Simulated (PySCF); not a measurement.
Cartesian coordinates (Å):
SMILES: [C]#N
```xyz
2

C      0.5801     0.0000     0.0000
N     -0.5801     0.0000     0.0000
```
Charge 0, spin multiplicity 2.

**Question.** Predict the highest occupied spin orbital, total energy and dipole moment from B3LYP-D3(BJ)/def2-TZVP // PBE0-D4/def2-TZVP (PySCF 2.14.0).

**Answer.** 
| Item | Result |
|---|---|
| highest occupied spin orbital | -10.58 eV |
| total energy | -92.7500 Ha |
| dipole moment | 1.37 D |
